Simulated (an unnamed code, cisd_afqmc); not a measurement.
Species: Cl, charge 0, doublet.

Property: electron affinity (Cl- (singlet) against Cl (doublet)), in eV. Open shells are spin-unrestricted; no spin-orbit coupling. Cores are frozen in correlated methods. Rows without X2C or -DK are non-relativistic. AFQMC is phaseless with a CISD trial state; ± is one standard error, without the phaseless bias. Outlying blocks are dropped, and bars are widened where a walk drifts. Over all cases where full CI ran beside it in this data, AFQMC minus full CI had a median of +0.1 mEh and passed +0.4 mEh in a tenth of the cases. CBS(X,Y): correlation extrapolated as X^-3, Hartree-Fock from the larger set. A bracket is a step between two methods taken in the basis named. The functionals are non-relativistic, so their misses hold any scalar relativity. 'core' is core correlation in cc-pwCVTZ (1s frozen past Ne), 'X2C' scalar relativity in cc-pVTZ-DK, both at CCSD(T). def2-TZVPD holds few diffuse functions, which lowers the functionals' binding of the extra electron.

Measured: 3.61 eV (pymatgen's periodic table).

```csv
level,program,electron affinity (eV),error against that value
r2SCAN/def2-TZVPD,unnamed code,3.62,0.01
CAM-B3LYP/def2-TZVPD,unnamed code,3.65,0.04
wB97M-V/def2-TZVPD,unnamed code,3.64,0.03
MP2/aug-cc-pV(T+d)Z,unnamed code,3.63,0.02
"MP2/CBS(aug-cc-pV(T+d)Z,aug-cc-pV(Q+d)Z)",unnamed code,3.79,0.18
CCSD/aug-cc-pV(T+d)Z,unnamed code,3.41,-0.20
CCSD(T)/aug-cc-pV(Q+d)Z,unnamed code,3.61,0.00
CCSDT(Q)/aug-cc-pV(Q+d)Z,unnamed code,3.60,-0.01
"CCSD(T)/CBS(aug-cc-pV(T+d)Z,aug-cc-pV(Q+d)Z) + [AFQMC/CISD - CCSD(T)]/aug-cc-pV(T+d)Z + core + X2C",unnamed code + cisd_afqmc,3.68 ± 0.01,0.07
"CCSD(T)/CBS(aug-cc-pV(T+d)Z,aug-cc-pV(Q+d)Z) + [CCSDT(Q) - CCSD(T)]/aug-cc-pV(Q+d)Z + [CCSDTQ - CCSDT(Q)]/aug-cc-pV(T+d)Z + core + X2C",unnamed code,3.67,0.06
```

The unnamed code is a first-principles code.
